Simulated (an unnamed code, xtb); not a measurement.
Isomers of C3H4F+ in order of energy

8 gas-phase structures of C3H4F+, found in a search over its isomers (lower ones may exist). Each was relaxed with GFN2-xTB:

A. `C=[C+]CF`, a singlet
B. `[CH2+]/C=C\F`, a singlet
C. `[CH+]=CCF`, a singlet
D. `[CH2+]/C=C/F`, a singlet
E. `CC=[C+]F`, a singlet
F. `F[C+]1CC1`, a singlet
G. `C=C([CH2+])F`, a singlet
H. `C[C+]=CF`, a singlet

Task: Which do you expect lowest at r2SCAN-D4/def2-SVP, and how would the others follow?

Result: Calculated order at r2SCAN-D4/def2-SVP: D (0.0), B (1.2), G (15.3), F (31.3), A (35.2), H (40.6), E (40.8), C (52.4) kcal/mol. Less than 1 kcal/mol parts H and E, so the order within that pair means little.

Energies above the lowest of each column, in kcal/mol; the last columns are at B3LYP-D3(BJ)/6-311G** geometries and were run for some of them only (a dash: not run or not comparable):

| structure | GFN2-xTB | HF/STO-3G | r2SCAN-D4/def2-SVP | B3LYP-D3(BJ)/6-311G** | CCSD(T)/def2-TZVP |
| --- | --- | --- | --- | --- | --- |
| D | 0.0 | 0.0 | 0.0 | 0.0 | 0.0 |
| B | 0.7 | 0.4 | 1.2 | 1.4 | 2.0 |
| G | 13.1 | 21.5 | 15.3 | 14.0 | 13.4 |
| F | 10.6 | 27.2 | 31.3 | – | – |
| A | 5.7 | 44.6 | 35.2 | – | – |
| H | 9.9 | 44.0 | 40.6 | – | – |
| E | 13.0 | 33.4 | 40.8 | – | – |
| C | 25.8 | 55.4 | 52.4 | – | – |

Every level run on D puts it lowest or level with the lowest. Some further structures that were screened fall inside this span and aren't listed. Flexible structures stand in one conformer each, not always the lowest. Frequencies (B3LYP-D3(BJ)/6-311G**) were run for B, D, G alone.

Over these structures GFN2-xTB departs from r2SCAN-D4/def2-SVP by 12.3 kcal/mol on average once a common shift is removed. The r2SCAN-D4/def2-SVP energy: about 2.7 s on a shared host (unnamed code, xtb 6.7.1 (Pople sets with spherical d functions)).

Hardware for the timed runs behind this: 2 threads of AMD EPYC (Zen 3). The machines were shared with other jobs.
